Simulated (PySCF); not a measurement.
Isomers of C3H2O. Method used: PBE0-D3(BJ)/def2-SVP geometry optimisation, gas phase (PySCF 2.14.0). One conformer each; no zero-point energy, no entropy. No frequencies were run at this level. Point groups hold within 0.08 Å.

Problem. Rank from lowest to highest electronic energy at this level (kJ/mol).
A. `C=C=C=O` (propadienal)
B. `C#CC=O` (2-propynal)
C. cyclopropenone (`O=c1cc1`)

Solution. A (0.0), C (13.8), B (30.8).

As drawn, the lowest has cumulated double bonds and a C=C bond outside aromatic rings, which the highest lacks; the highest has a C≡C bond, which the lowest lacks.

```
 SMILES      E (Eh)  E rel (kJ/mol)  dipole (D)  point group       A, B, C (MHz)
C=C=C=O  -190.29618             0.0        2.60          C2v  288579, 4155, 4096
O=c1cc1  -190.29094            13.8        3.96          C2v   32083, 7844, 6303
 C#CC=O  -190.28446            30.8        2.81           Cs   68459, 4802, 4487
```

Problem. How do the relative energies change in single points at PBE0/pcSseg-1 (no added dispersion term) on the same geometries?

Solution. 
```tsv
SMILES	PBE0-D3(BJ)/def2-SVP (kJ/mol)	PBE0/pcSseg-1 (kJ/mol)	shift
C=C=C=O	0.0	0.0	0.0
O=c1cc1	13.8	17.4	+3.6
C#CC=O	30.8	24.1	-6.7
```

Each column counts from its own lowest isomer. The order is unchanged; the largest shift is 6.7 kJ/mol.

Problem. As an exercise, what shares would exp(−E/RT) give at 500 K from these electronic energies alone (no entropy, no degeneracies)?

Solution. RT = 4.157 kJ/mol: C=C=C=O 96.4 %, O=c1cc1 3.5 %, C#CC=O 0.1 %.

Wall time of the runs with 6 atoms in the input: PBE0/pcSseg-1 NMR shielding (3 runs), 2.9 to 3.3 s each; PBE0-D3(BJ)/def2-SVP geometry optimisation (3 runs), 4.5 to 9.8 s each. They ran on one thread of Arm Neoverse V1 or Intel Xeon Platinum 8581C (where recorded). This isn't a like-for-like benchmark. Some hosts were shared with other jobs.
